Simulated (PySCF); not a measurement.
Gas-phase reaction: 2 C3H8 + 2 C3H4 (propyne) → 3 C4H8 (1-butene)

Computed with PySCF and rigid-rotor harmonic-oscillator thermochemistry at 1 bar. 'Table' is the NASA 1993 thermochemical table (part measured, part estimated). S°(298 K) at PBE0/def2-TZVP differs from the NASA 1993 table for C4H8 (1-butene) (-15 J/mol/K); whether the harmonic model or the table's entry is off was not settled. † marks an energy on the PBE0/def2-TZVP geometry and frequencies; other levels use their own. MP2 and CCSD(T) freeze the core. 6-31G* has spherical d functions here. All species are closed-shell singlets. B3LYP is the form with VWN-RPA correlation. MP2 isn't extrapolated to the basis-set limit; its ΔH°(298 K) is -146.0 kJ in def2-SVP and -143.2 kJ in def2-TZVPP. CCSD(T) isn't extrapolated to the basis-set limit. The harmonic model lacks anharmonicity and excited electronic states, which grow with temperature; levels with a mode under 35 cm⁻¹ are left out. Internal rotation in C3H8, C4H8 (1-butene) is treated as a harmonic vibration of one conformer, which makes the entropy rough.

log10 K (1 bar standard state):

```csv
T (K),table,B3LYP/def2-TZVP†,CCSD(T)/def2-SVP†,HF/6-31G*,MP2/def2-TZVPP†,PBE0/def2-SVP†
500,10.8,7.0,9.4,6.9,7.0,11.9
600,8.0,4.5,6.5,4.4,4.5,8.6
1200,1.0,-1.7,-0.7,-1.7,-1.7,0.3
1800,-1.3,-3.6,-3.0,-3.6,-3.6,-2.3
2500,-2.6,-4.6,-4.1,-4.6,-4.6,-3.6
```
Ten kJ in ΔG° is worth 1.04 decades in K at 500 K and 0.21 at 2500 K.
